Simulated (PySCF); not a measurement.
Compound: C₅H₄F (charge -1).
Bonds: F1–C2, C2–C3 (aromatic), C3–C4 (aromatic), C4–C5 (aromatic), C5–C6 (aromatic), C2–C6 (aromatic). Hydrogens: H7 on C3; H8 on C4; H9 on C5; H10 on C6.

All values: PBE0/pcSseg-1 (PySCF, non-relativistic), on one gas-phase PBE0-D3(BJ)/def2-SVP geometry that isn't relaxed in the solvent. The solvent is an IEF-PCM continuum (van der Waals radii × 1.2). Only the electrostatic response of the medium enters.

Gas phase at PBE0/pcSseg-1: HOMO 0.19 eV, LUMO 6.44 eV.

**Question.** What does the continuum do to the energy and the frontier levels at PBE0/pcSseg-1 in benzene and dimethylsulfoxide?

**Answer.** 
```csv
solvent,ε,E(solvent) − E(gas) (kcal/mol),polarisation term (kcal/mol),distortion of the solute (kcal/mol),HOMO (eV),LUMO (eV)
benzene,2.271,-32.05,-32.26,0.21,-2.51,4.15
dimethylsulfoxide,46.83,-57.73,-58.75,1.02,-4.59,2.49
```

The first energy column is the sum of the next two and covers electrostatics alone. From benzene to dimethylsulfoxide the lowering changes by a factor 1.80, Born's factor 1 − 1/ε by 1.75 and ε itself by 20.6.

**Question.** Which radius a makes Born's formula ΔE = −(q²/2a)(1 − 1/ε) give the value in dimethylsulfoxide?

**Answer.** a = q²(1 − 1/ε)/(2|ΔE|) = 2.81 Å, with q = -1 e and |ΔE| = 0.0920 Eh; the farthest nucleus lies 2.51 Å from the centroid of the nuclei. The formula assumes a point charge at the centre of a sphere.

**Question.** Which IAO charges (PBE0/pcSseg-1) respond most in benzene (means over atoms taken as equivalent)?

**Answer.** 
```csv
atoms,environment,gas (e),solvent (e),change
H8/H9,aromatic hydrogen,+0.091,+0.102,+0.011
H7/H10,aromatic hydrogen,+0.100,+0.111,+0.011
C4/C5,aromatic CH carbon,-0.279,-0.288,-0.009
C3/C6,aromatic CH carbon,-0.334,-0.342,-0.008
C2,aromatic C–F carbon,+0.171,+0.163,-0.008
F1,aryl fluorine,-0.330,-0.328,+0.002
```

Time and hardware: 3 timed runs behind this (PBE0/pcSseg-1 NMR shielding; inputs of 10 atoms) took 8.2 to 19 s of wall time each, on one thread (processor not recorded).
